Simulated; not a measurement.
Born–Oppenheimer molecular dynamics of C₂H₇B (10 atoms, charge 0, multiplicity 1). It starts from a relaxed structure.

These are results of RKS B3LYP-D4/6-31G, not measurements.

- ensemble: NVE (velocity Verlet)
- time step: 0.5 fs
- steps asked: 500
- starting velocities drawn for: 300 K
- seed: 789788

Frames 0.5 fs apart, positions in Å, forces in eV/Å.

Velocities at 120 fs (Å/ps):

```
B 5.68 -1.30 -0.81
C -0.47 -1.46 -1.67
H -1.72 -7.02 7.07
H -4.02 6.87 15.25
H 12.50 1.91 -23.30
C -3.67 -0.36 1.16
H -34.91 7.69 17.58
H -4.21 13.13 -10.37
H 14.18 13.11 11.26
H 6.64 0.06 -2.73
```

```xyz
10
Properties=species:S:1:pos:R:3:forces:R:3 time_fs=120 energy_less_start_eV=0.094 T=209
B 0.073 0.059 0.024 -0.69 0.77 0.10
C -0.008 0.008 1.619 -0.63 -0.43 -0.21
H -0.875 -0.607 1.970 0.31 0.46 -0.29
H 0.869 -0.429 2.101 0.31 0.18 0.02
H -0.173 1.030 2.037 0.11 -0.40 -0.27
C 1.386 -0.035 -0.816 0.01 0.02 0.45
H 1.554 -1.104 -0.898 0.16 -0.81 -0.20
H 1.313 0.344 -1.829 -0.03 0.21 -0.26
H 2.291 0.336 -0.331 0.08 0.23 0.13
H -0.959 0.230 -0.631 0.38 -0.23 0.53
10
Properties=species:S:1:pos:R:3:forces:R:3 time_fs=120.5 energy_less_start_eV=0.100 T=204
B 0.076 0.058 0.023 -0.78 0.79 0.15
C -0.009 0.007 1.618 -0.61 -0.57 -0.20
H -0.876 -0.610 1.974 0.35 0.54 -0.32
H 0.867 -0.426 2.109 0.30 0.17 -0.02
H -0.167 1.031 2.025 0.05 -0.31 -0.20
C 1.384 -0.035 -0.815 0.30 0.49 0.37
H 1.537 -1.101 -0.890 0.26 -1.00 -0.25
H 1.311 0.351 -1.834 0.00 0.08 0.00
H 2.298 0.343 -0.326 -0.23 0.05 -0.06
H -0.955 0.230 -0.632 0.36 -0.23 0.53
10
Properties=species:S:1:pos:R:3:forces:R:3 time_fs=121 energy_less_start_eV=0.111 T=193
B 0.079 0.058 0.023 -0.84 0.80 0.22
C -0.009 0.007 1.617 -0.53 -0.71 -0.20
H -0.875 -0.611 1.976 0.36 0.58 -0.33
H 0.867 -0.422 2.116 0.27 0.17 -0.07
H -0.160 1.030 2.013 -0.02 -0.19 -0.13
C 1.382 -0.035 -0.814 0.57 0.87 0.28
H 1.521 -1.101 -0.882 0.34 -1.10 -0.29
H 1.309 0.358 -1.840 0.03 -0.06 0.25
H 2.305 0.350 -0.320 -0.50 -0.13 -0.23
H -0.951 0.229 -0.632 0.32 -0.23 0.51
10
Properties=species:S:1:pos:R:3:forces:R:3 time_fs=121.5 energy_less_start_eV=0.125 T=180
B 0.081 0.057 0.022 -0.87 0.79 0.30
C -0.009 0.006 1.616 -0.40 -0.84 -0.21
H -0.874 -0.612 1.978 0.33 0.60 -0.33
H 0.866 -0.417 2.124 0.24 0.17 -0.13
H -0.154 1.030 2.000 -0.08 -0.05 -0.05
C 1.381 -0.035 -0.813 0.81 1.11 0.18
H 1.505 -1.103 -0.874 0.40 -1.09 -0.32
H 1.307 0.365 -1.845 0.06 -0.19 0.47
H 2.311 0.357 -0.315 -0.72 -0.29 -0.37
H -0.945 0.227 -0.630 0.25 -0.22 0.47
10
Properties=species:S:1:pos:R:3:forces:R:3 time_fs=122 energy_less_start_eV=0.137 T=169
B 0.083 0.057 0.022 -0.88 0.77 0.39
C -0.010 0.004 1.615 -0.24 -0.93 -0.23
H -0.872 -0.611 1.978 0.27 0.58 -0.31
H 0.867 -0.412 2.131 0.19 0.17 -0.19
H -0.148 1.029 1.987 -0.14 0.09 0.03
C 1.379 -0.034 -0.813 1.00 1.22 0.08
H 1.490 -1.108 -0.868 0.44 -0.97 -0.34
H 1.305 0.371 -1.848 0.08 -0.30 0.64
H 2.314 0.363 -0.311 -0.88 -0.42 -0.47
H -0.939 0.226 -0.627 0.16 -0.21 0.41
10
Properties=species:S:1:pos:R:3:forces:R:3 time_fs=122.5 energy_less_start_eV=0.147 T=159
B 0.085 0.057 0.022 -0.86 0.73 0.48
C -0.011 0.003 1.614 -0.04 -0.97 -0.26
H -0.869 -0.608 1.979 0.18 0.53 -0.28
H 0.867 -0.407 2.138 0.14 0.16 -0.25
H -0.142 1.028 1.974 -0.19 0.22 0.09
C 1.378 -0.034 -0.812 1.13 1.18 -0.01
H 1.476 -1.115 -0.862 0.46 -0.75 -0.35
H 1.303 0.377 -1.851 0.10 -0.39 0.76
H 2.316 0.368 -0.307 -0.97 -0.52 -0.54
H -0.933 0.223 -0.623 0.05 -0.19 0.35
10
Properties=species:S:1:pos:R:3:forces:R:3 time_fs=123 energy_less_start_eV=0.153 T=153
B 0.087 0.058 0.022 -0.81 0.67 0.58
C -0.011 0.001 1.613 0.18 -0.96 -0.30
H -0.866 -0.604 1.978 0.05 0.46 -0.22
H 0.868 -0.401 2.143 0.09 0.16 -0.30
H -0.136 1.028 1.962 -0.24 0.32 0.15
C 1.377 -0.033 -0.811 1.21 1.03 -0.07
H 1.463 -1.123 -0.858 0.48 -0.47 -0.36
H 1.302 0.382 -1.851 0.11 -0.45 0.82
H 2.315 0.371 -0.306 -0.99 -0.59 -0.56
H -0.926 0.220 -0.618 -0.07 -0.17 0.27
10
Properties=species:S:1:pos:R:3:forces:R:3 time_fs=123.5 energy_less_start_eV=0.156 T=150
B 0.089 0.058 0.022 -0.75 0.61 0.67
C -0.012 0.000 1.612 0.41 -0.89 -0.33
H -0.863 -0.599 1.977 -0.09 0.36 -0.16
H 0.870 -0.395 2.149 0.04 0.14 -0.34
H -0.131 1.029 1.950 -0.28 0.39 0.19
C 1.376 -0.032 -0.810 1.22 0.80 -0.12
H 1.452 -1.133 -0.854 0.48 -0.15 -0.35
H 1.300 0.385 -1.849 0.11 -0.49 0.82
H 2.312 0.374 -0.305 -0.94 -0.62 -0.55
H -0.920 0.217 -0.613 -0.21 -0.15 0.18
10
Properties=species:S:1:pos:R:3:forces:R:3 time_fs=124 energy_less_start_eV=0.158 T=148
B 0.090 0.059 0.022 -0.67 0.53 0.76
C -0.013 -0.002 1.611 0.64 -0.75 -0.37
H -0.860 -0.594 1.975 -0.25 0.25 -0.08
H 0.871 -0.389 2.153 0.00 0.12 -0.37
H -0.127 1.030 1.938 -0.30 0.42 0.22
C 1.375 -0.031 -0.809 1.16 0.50 -0.14
H 1.441 -1.144 -0.851 0.49 0.17 -0.35
H 1.299 0.388 -1.846 0.11 -0.50 0.75
H 2.307 0.374 -0.306 -0.82 -0.62 -0.50
H -0.914 0.213 -0.607 -0.35 -0.12 0.09
10
Properties=species:S:1:pos:R:3:forces:R:3 time_fs=124.5 energy_less_start_eV=0.160 T=147
B 0.092 0.059 0.023 -0.59 0.45 0.83
C -0.013 -0.004 1.609 0.85 -0.56 -0.40
H -0.858 -0.587 1.974 -0.41 0.13 0.00
H 0.872 -0.382 2.157 -0.03 0.10 -0.39
H -0.124 1.033 1.927 -0.32 0.40 0.22
C 1.375 -0.030 -0.809 1.03 0.17 -0.13
H 1.432 -1.154 -0.848 0.49 0.47 -0.34
H 1.299 0.389 -1.841 0.10 -0.48 0.63
H 2.299 0.374 -0.308 -0.64 -0.59 -0.42
H -0.909 0.209 -0.601 -0.48 -0.09 0.00
10
Properties=species:S:1:pos:R:3:forces:R:3 time_fs=125 energy_less_start_eV=0.162 T=144
B 0.093 0.060 0.023 -0.52 0.37 0.89
C -0.013 -0.007 1.608 1.03 -0.32 -0.42
H -0.856 -0.581 1.972 -0.55 0.01 0.07
H 0.874 -0.376 2.160 -0.05 0.07 -0.40
H -0.121 1.036 1.916 -0.33 0.33 0.22
C 1.375 -0.028 -0.808 0.84 -0.17 -0.11
H 1.424 -1.162 -0.847 0.49 0.72 -0.32
H 1.298 0.389 -1.834 0.08 -0.43 0.45
H 2.291 0.372 -0.311 -0.39 -0.53 -0.29
H -0.905 0.205 -0.596 -0.59 -0.06 -0.08
10
Properties=species:S:1:pos:R:3:forces:R:3 time_fs=125.5 energy_less_start_eV=0.167 T=139
B 0.094 0.061 0.024 -0.46 0.29 0.92
C -0.013 -0.009 1.607 1.15 -0.06 -0.43
H -0.856 -0.574 1.970 -0.67 -0.08 0.14
H 0.875 -0.368 2.162 -0.06 0.03 -0.39
H -0.119 1.041 1.906 -0.33 0.24 0.20
C 1.375 -0.027 -0.807 0.58 -0.51 -0.07
H 1.417 -1.169 -0.846 0.49 0.92 -0.31
H 1.298 0.388 -1.826 0.06 -0.36 0.23
H 2.281 0.368 -0.315 -0.09 -0.43 -0.14
H -0.903 0.201 -0.590 -0.68 -0.04 -0.15
```

Of the whole run (250 fs, mean temperature of the second half 151 K): The conserved energy stayed within 0.2 meV per atom of its start (net change 0.06 meV per atom), so the integration is sound. Over the second half the temperature averaged 0.50 of the 300 K drawn at the start: a run that starts near a minimum puts about half its kinetic energy into the potential. A run of 0.25 ps of so small a system gives no equilibrium averages. Limits of this set-up: no polarisation functions.

Time of the run: 12 min on 1 thread of Arm Neoverse V1, on a shared host, peak memory 0.078 GiB.
